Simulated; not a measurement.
Input:

Input:
```yaml
crystal:
  periodic: [false, false, false]
  atoms:
    - {symbol: O, position_ang: [-1.03161242, -0.43547658, -0.01906221]}
    - {symbol: C, position_ang: [0.00415137, 0.42058817, 0.00392352]}
    - {symbol: O, position_ang: [1.15861150, 0.10574915, 0.01788813]}
    - {symbol: H, position_ang: [-0.66969788, -1.33749408, -0.02206250]}
    - {symbol: H, position_ang: [-0.37120299, 1.45178455, 0.00791402]}
basis:
  gaussian:
    orbitals: def2-TZVPD
hamiltonian:
  xc: {name: LC-wPBE}
output: {forces: true}
```

**Question.** What final total energy does it print?

**Answer.** -189.73218 Eh (LC-wPBE/def2-TZVPD). The basis has 135 functions.
